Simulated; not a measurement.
**CH2NO (SMILES C=N[O]) at 6 levels**

Wanted: a comparison of 6 runs (U-wB97M-V/STO-3G, UBHLYP/STO-3G, UPBE0/STO-3G, RPA@PBE/STO-3G, UMP2/STO-3G, FCI/STO-3G) of CH2NO. 

The results are computed with an electronic-structure code.

58 further runs of the same task are left out: 58 set aside as unsound or not needed.

## (1) The structure to begin with

CH2NO: 5 atoms, total charge 0, spin state doublet. As SMILES, `C=N[O]`. The H5–C1 distance was set to 2.690 Å, away from the relaxed value. At this shape a bond of the SMILES string is far longer than usual.

Bond lengths: C1–N2 1.249 Å, N2–O3 1.213 Å, C1–H4 1.088 Å. Angles: C1–N2–O3 141.9°, N2–C1–H4 123.2°.

## (2) The energy at U-wB97M-V/STO-3G (run 1)

Input file run.yaml:

```yaml
basis:
  gaussian:
    orbitals: STO-3G
crystal:
  periodic: [false, false, false]
  atoms:
    - {symbol: C, position_ang: [0.056386, -1.246157, -0.407584]}
    - {symbol: N, position_ang: [1.068706, -1.688987, 0.175076]}
    - {symbol: O, position_ang: [1.736576, -2.693877, 0.298186]}
    - {symbol: H, position_ang: [-0.556554, -1.846867, -1.076414]}
    - {symbol: H, position_ang: [-0.638170, 1.319140, 0.009570]}
magnetization:
  spin_polarized: true
  initial_magnetization: 1
hamiltonian:
  xc: {name: wB97M-V}
accuracy: high
```

Command:

```
$ dft run run.yaml --threads 1 --pin off --max-ram 2610MiB --events-out events.jsonl --progress --plain --runs-dir runs
```

What it wrote, cut to the lines that bear on the results:

```text
Warning: RAYON_NUM_THREADS=1 ignored (pool sized by the plan → 1); use --threads N
Functional definition: wB97M-V
  name "wB97M-V"
[...]
  gx(w, u) = 1 - cx + cx01*u + cx10*w
  gss(w, u) = css00 + css04*u^4 + css10*w + css20*w^2 + css43*w^4*u^3
  gos(w, u) = cos00 + cos10*w + (cos20 + cos21*u)*w^2 + (cos60 + cos61*u)*w^6
[...]
      + integral(e_c_pw_mod_opposite_spin*gos(b97_w_opposite, b97_u_opposite)) + vv10(b, c)
293 factors; integrals over basis functions are off by at most 3.7e-9 eV
135 factors; integrals over basis functions are off by at most 6.7e-10 eV
[...]
mean field -4536.04622534 eV, -166.6966241385 hartree, gradient 3.8e-8 eV, S^2 1.403926; 4 other end points of the search recorded, 0 dependent functions left out
reference -4536.04622740 eV, -166.6966242146 hartree; 12, 11 occupied and 5, 6 virtual orbitals, 293 factors
Total energy: -4536.04622740 eV, -166.6966242146 hartree
```

Run time: 61 s. Hardware: 1 thread of Arm Neoverse V2, shared host; peak memory 0.44 GiB.

## (3) A single-point energy at UBHLYP/STO-3G (run 2)

Input file molecule.yaml:

```yaml
crystal:
  periodic: [false, false, false]
  atoms:
    - {symbol: C, position_ang: [0.056386, -1.246157, -0.407584]}
    - {symbol: N, position_ang: [1.068706, -1.688987, 0.175076]}
    - {symbol: O, position_ang: [1.736576, -2.693877, 0.298186]}
    - {symbol: H, position_ang: [-0.556554, -1.846867, -1.076414]}
    - {symbol: H, position_ang: [-0.638170, 1.319140, 0.009570]}
basis:
  gaussian:
    orbitals: STO-3G
magnetization:
  spin_polarized: true
  initial_magnetization: 1
hamiltonian:
  xc: {name: BHLYP}
accuracy: high
```

Command:

```
$ dft run molecule.yaml --threads 1 --pin off --max-ram 2610MiB --events-out events.jsonl --progress --plain --runs-dir runs
```

What it wrote:

```text
Warning: RAYON_NUM_THREADS=1 ignored (pool sized by the plan → 1); use --threads N
Functional definition: BHLYP
  name "BHLYP"
  parameter a = 0.5
  exchange = (1 - a)*b88_x + a*exact_x
  correlation = lyp_c
293 factors; integrals over basis functions are off by at most 3.7e-9 eV
mean field evaluation 1: about -4528.2070 eV, gradient 1.9e1 eV
mean field evaluation 2: about -4522.4180 eV, gradient 2.3e1 eV
mean field evaluation 4: about -4532.4914 eV, gradient 5.2e0 eV
mean field evaluation 8: about -4533.9975 eV, gradient 9.5e-1 eV
mean field evaluation 16: about -4534.0837 eV, gradient 9.3e-3 eV
mean field evaluation 32: about -4527.1885 eV, gradient 2.0e1 eV
mean field evaluation 64: about -4533.1767 eV, gradient 8.7e-1 eV
mean field -4534.08372389 eV, -166.6245035405 hartree, gradient 2.7e-8 eV, S^2 1.616310; 4 other end points of the search recorded, 0 dependent functions left out
reference -4534.08374128 eV, -166.6245041797 hartree; 12, 11 occupied and 5, 6 virtual orbitals, 293 factors
Total energy: -4534.08374128 eV, -166.6245041797 hartree
```

Wall time 3.6 s (1 thread of Arm Neoverse V2, shared host); peak memory 0.12 GiB.

Runs 3 to 5 aren't shown in full; the table further down has their settings and results.

## (4) The energy at FCI/STO-3G (run 6)

Input file job.yaml:

```yaml
basis:
  gaussian:
    orbitals: STO-3G
crystal:
  periodic: [false, false, false]
  atoms:
    - {symbol: C, position_ang: [0.056386, -1.246157, -0.407584]}
    - {symbol: "N", position_ang: [1.068706, -1.688987, 0.175076]}
    - {symbol: O, position_ang: [1.736576, -2.693877, 0.298186]}
    - {symbol: H, position_ang: [-0.556554, -1.846867, -1.076414]}
    - {symbol: H, position_ang: [-0.638170, 1.319140, 0.009570]}
magnetization:
  spin_polarized: true
  initial_magnetization: 1
correlation:
  method: fci
  frozen_orbitals: {C: 1, H: 0, "N": 1, O: 1}
accuracy: high
```

Command:

```
$ dft run job.yaml --threads 1 --pin off --max-ram 2610MiB --events-out events.jsonl --progress --plain --runs-dir runs
```

What it wrote, cut to the lines that bear on the results:

```text
Warning: RAYON_NUM_THREADS=1 ignored (pool sized by the plan → 1); use --threads N
Functional definition: HF
  name "HF"
[...]
293 factors; integrals over basis functions are off by at most 3.7e-9 eV
[...]
mean field -4513.47625896 eV, -165.8671931726 hartree, gradient 2.3e-8 eV, S^2 2.063969; 8 other end points of the search recorded, 0 dependent functions left out
3 core orbitals not correlated: weight in the atoms' cores, before any rotation towards them, 1.000 or more for the frozen orbitals, at most 0.000 for the correlated occupied ones
reference -4508.43374998 eV, -165.6818843855 hartree; 9, 8 occupied and 5, 6 virtual orbitals, 293 factors
state -4518.59329811 eV, -166.0552408931 hartree
Total energy: -4518.59329811 eV, -166.0552408931 hartree
```

Run time: 92 s. Hardware: 1 thread of Arm Neoverse V2, shared host; peak memory 0.87 GiB.

## (5) Overview of the runs

| run | level | frozen core orbitals | energy (Eh) | ⟨S²⟩ | wall time |
| --- | --- | --- | --- | --- | --- |
| 1 | U-wB97M-V/STO-3G | – | -166.696624 | 1.404 | 61 s |
| 2 | UBHLYP/STO-3G | – | -166.624504 | 1.616 | 3.6 s |
| 3 | UPBE0/STO-3G | – | -166.554221 | 1.431 | 4.2 s |
| 4 | RPA@PBE/STO-3G | 3 | -166.129543 | 1.061 | 3.6 s |
| 5 | UMP2/STO-3G | 3 | -165.980036 | 2.064 | 0.22 s |
| 6 | FCI/STO-3G | 3 | -166.055241 | – | 92 s |

## (6) Outcome

| quantity | value |
| --- | --- |
| run 6: total energy | -166.05524 Eh |
| run 6: correlation energy (3 core orbitals frozen) | -373.4 mEh |

What this shows: Against full CI in this basis: UMP2 +75.2 mEh. Totals of different functionals can't be ranked against each other. In runs 1, 2, 3, 4, 5, 6 the basis is minimal, so the values are rough. Spin contamination of the reference: run 5 ⟨S²⟩ = 2.06, run 6 ⟨S²⟩ = 2.06, run 2 ⟨S²⟩ = 1.62, run 3 ⟨S²⟩ = 1.43, run 1 ⟨S²⟩ = 1.40, run 4 ⟨S²⟩ = 1.06. Where it is this large, the reference is a mixture of spin states, and values that rest on it are in doubt. All runs together took 2.8 min, the longest 92 s.
